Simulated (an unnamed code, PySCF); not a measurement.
Wanted: the gas-phase enthalpy of formation of C=CCCC(C)C at 298 K. Reaction (SMILES): C=CCCC(C)C [5-methylhex-1-ene] + 5 C (CH4) -> C=C (C2H4) [ethene] + 5 CC (C2H6) [ethane]; bond separation energy.

Geometries: B3LYP-D3(BJ)/def2-TZVP minima from the unnamed code, one conformer each, not searched for the lowest. Cores are frozen in the correlated levels unless marked. Open shells are spin-unrestricted. No spin-orbit coupling. Non-relativistic. CBS(X,Y): correlation extrapolated as X^-3; Hartree-Fock from the larger set. The bracket is a focal-point correction in the basis named. Thermal terms are rigid-rotor harmonic-oscillator values from B3LYP-D3(BJ) frequencies (unnamed code or PySCF) at 298.15 K and 1 atm. 1 Eh = 627.5095 kcal/mol. PBE is always shown; the other two functionals were drawn at random. The atomisation route leaves out scalar relativity and anharmonic zero-point terms, the atoms' spin-orbit terms, and in the frozen-core level the core correlation. Atomic data: G2/97 table in ASE.

Tabulated enthalpies of formation of the partners: C (CH4) -17.8 kcal/mol, ATcT 1.112; C=C (C2H4) 12.6 kcal/mol, ATcT 1.112; CC (C2H6) -20.0 kcal/mol, ATcT 1.112. G2/97 and CRC values are older and not checked against later work.

```
level                                                       computed ΔH of the reaction (kcal/mol)  ΔHf by atomisation and measured atoms (kcal/mol)
----------------------------------------------------------  --------------------------------------  ------------------------------------------------
PBE/def2-TZVPD (unnamed code)                                                                       12.9                                             -40.1
r2SCAN-D4/def2-TZVPD (unnamed code + dftd4)                                                         17.1                                             -15.5
B3LYP-D3(BJ)/def2-TZVPD (unnamed code + dftd3)                                                      15.3                                             -16.2
RI-MP2/CBS(cc-pVTZ,cc-pVQZ)+[CCSD(T)-MP2]/cc-pVTZ (unnamed code)                                    17.1                                             -13.9
```

Derive ΔHf from the reaction at each level, and compare how far the levels part by the two routes.


The partners sum to 1.6 kcal/mol (products minus other reactants), so ΔHf = (1.6 - ΔH):
- PBE/def2-TZVPD: -11.3; errors +4.4 by the reaction, -24.4 by atomisation
- r2SCAN-D4/def2-TZVPD: -15.5; errors +0.2 by the reaction, +0.2 by atomisation
- B3LYP-D3(BJ)/def2-TZVPD: -13.7; errors +2.0 by the reaction, -0.5 by atomisation
- RI-MP2/CBS(cc-pVTZ,cc-pVQZ)+[CCSD(T)-MP2]/cc-pVTZ: -15.5; errors +0.2 by the reaction, +1.8 by atomisation
All levels span 4.2 kcal/mol by the reaction and 26.2 by atomisation; without PBE they span 1.8 and 2.3. The errors are against the measured -15.7 kcal/mol (CRC Handbook).
